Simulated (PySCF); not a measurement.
Gas-phase reaction: 2 CH3COOH = COOH + 2 O + C3H7 (i-propyl)

Energies from PySCF, thermal terms from the rigid-rotor harmonic-oscillator model, ideal gas at 1 bar. The comparison is the NASA 1993 polynomial table, which mixes measured and estimated data. After a fit of one offset per element over all species, the range-separated, M06-2X, PBE0/def2-QZVP and CCSD(T)/def2-TZVPP enthalpies, where run, lie to one side of the table for COOH (+33 kJ/mol): a fault of the table's entry, another state or a shared error of the levels is possible; this was not checked at source. † marks an energy on the PBE0/def2-TZVP geometry and frequencies. MP2 freezes the core. Open shells (unrestricted): COOH (multiplicity 2), O (multiplicity 3), C3H7 (i-propyl) (multiplicity 2); the rest are closed-shell singlets. Spin-orbit splitting is ignored; it lowers the true energy and changes the entropy of O. MP2 isn't extrapolated to the basis-set limit. The table's entry may be an old estimate for COOH, C3H7 (i-propyl) (not checked at source).

ωB97X-V/def2-TZVP† gives ΔH°(298 K) = 1265.3 kJ.

Question: What does MP2/def2-TZVPP† give, and where does the table lie?

Answer: MP2/def2-TZVPP†: 1312.1 kJ. Table: 1243.1 kJ.
